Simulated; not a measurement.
# Zinc-blende AgI (metastable phase): bulk modulus by level of theory

No measured value is used here.

| level (code) | value (GPa) | cell (Å³/atom) |
|---|---|---|
| LDA | [?] | 31.97 |
| BLYP | [?] | 39.60 |
| PBE | 26.0 | 36.39 |
| PBE+SOC | 25.9 | 36.41 |
| PBEsol+SOC | 34.1 | 33.55 |
| RPBE | 19.4 | 39.17 |
| HSE06 | 25.9 | 36.23 |

What belongs in the gaps?


- LDA, value (GPa): 41.4
- BLYP, value (GPa): 20.6

BLYP and RPBE give the largest cells and the lowest bulk moduli of these levels, as both functionals tend to underbind solids. Each level is taken at its own relaxed cell. Cutoffs and k meshes differ between the levels. The program's density-functional and Hartree–Fock values are scalar-relativistic unless marked +SOC, with PAW data made under PBE.
